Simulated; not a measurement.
Two structures of C2H5N2, doublet, reached by relaxing down either side of one saddle point (PBE0-D4/def2-TZVP). Energies are electronic, without zero-point energy. Basis: def2-TZVPP and def2-QZVPP; cores frozen in the correlated methods; orbitals are unrestricted. Extrapolation: Hartree–Fock as exp(−7.88 √X), correlation as X^−2.97. First:

```csv
atom,x (Å),y (Å),z (Å)
H1,1.1180,0.2753,-0.3302
C2,0.6001,0.0606,-1.2673
C3,-0.7726,-0.2873,-0.9651
N4,-1.8566,-0.5597,-0.6957
N5,0.0635,0.1842,2.0703
H6,1.0949,-0.7682,-1.7754
H7,0.6319,0.9410,-1.9108
H8,-0.8818,-0.0943,1.7821
H9,0.0025,0.2482,3.0919
```

Second:

H1  (0.228, -0.618, 3.347)
C2  (0.237, -0.016, -2.815)
C3  (0.359, 0.212, -1.464)
N4  (0.462, 0.405, -0.321)
N5  (-0.565, -0.292, 2.809)
H6  (0.284, -1.026, -3.198)
H7  (0.091, 0.813, -3.493)
H8  (-0.215, -0.043, 1.890)
H9  (-0.881, 0.565, 3.246)
(Å)

Question: Which bonds change from the first to the second?

Answer: C₂H₃N (CC#N) + NH₂ → C₂H₂N ([CH2][C][N]) + NH₃; bonds formed: H1–N5; bonds broken: H1–C2.

Question: Give the saddle point's structure and its height above each. (Judge from chemistry; the value comes from the calculation.)

Answer: The calculation gives: 62.3 kJ/mol above the first and 100.4 kJ/mol above the second (CCSD(T) at an estimated basis limit (MP2 extrapolated from triple and quadruple zeta, plus CCSD(T) − MP2 in triple zeta)).
H1  (0.556, 0.058, 0.410)
C2  (0.424, 0.052, -0.860)
C3  (-0.947, -0.123, -1.212)
N4  (-2.065, -0.267, -1.454)
N5  (0.459, 0.046, 1.722)
H6  (1.058, -0.775, -1.173)
H7  (0.825, 1.019, -1.160)
H8  (-0.090, -0.808, 1.860)
H9  (-0.221, 0.798, 1.867)
(Å)

No T1 diagnostic of these runs exceeds 0.029. ⟨S²⟩ of the unrestricted Hartree–Fock references: 0.76 to 0.93 (a pure state has 0.75). The unrestricted reference is spin-contaminated, which hurts MP2 most.

Labels in which every atom is bracketed show which atoms are joined, not bond orders.

For scale, one of the runs: CCSD(T)/def2-TZVPP, 194 basis functions, launched by `dft run in.yaml --threads 4 --pin off --events-out ev --progress --plain --max-ram 9574MiB`. Hardware: 4 CPU threads of an Arm Neoverse V1, shared host. Wall time 2.4 min; peak host memory 6.2 GiB.
